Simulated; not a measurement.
Job for the program: U-B3LYP/cc-pVTZ on CH2O (SMILES C=O), a point of a bond scan (R = 1.319 Å).

Input:
```yaml
crystal:
  periodic: [false, false, false]
  atoms:
    - {symbol: C, position_ang: [-0.51670530, 0.09829819, 0.00047900]}
    - {symbol: O, position_ang: [0.77880203, -0.14815956, -0.00072198]}
    - {symbol: H, position_ang: [-1.26944100, -0.71409007, 0.00072611]}
    - {symbol: H, position_ang: [-0.91855633, 1.13033542, 0.00130223]}
basis:
  gaussian:
    orbitals: cc-pVTZ
hamiltonian:
  xc: {name: B3LYP}
magnetization: {spin_polarized: true, initial_magnetization: 0}
```

Program output:

```
WARN dft: RAYON_NUM_THREADS=2 ignored (pool sized by the plan → 2); use --threads N
Functional definition: B3LYP
integrals: 0.01 GiB planned
451 factors; their error is unknown
mean field: 0.22 GiB planned
mean field evaluation 1: about -3113.7715 eV, gradient 2.8e1 eV
mean field evaluation 2: about -3103.0091 eV, gradient 6.0e1 eV
mean field evaluation 4: about -3116.5580 eV, gradient 1.9e0 eV
mean field evaluation 8: about -3116.5750 eV, gradient 1.1e-2 eV
mean field evaluation 16: about -3116.5707 eV, gradient 5.0e-5 eV
mean field -3116.57072902 eV, -114.5318618040 hartree, gradient 5.0e-5 eV, S^2 0.000000; 0 other end points of the search recorded, 0 dependent functions left out
reference -3116.57090192 eV, -114.5318681581 hartree; 8, 8 occupied and 80, 80 virtual orbitals, 451 factors
Total energy: -3116.57090192 eV, -114.5318681581 hartree
```

The run converged.

Cost: around 0.7 core-seconds (rough).
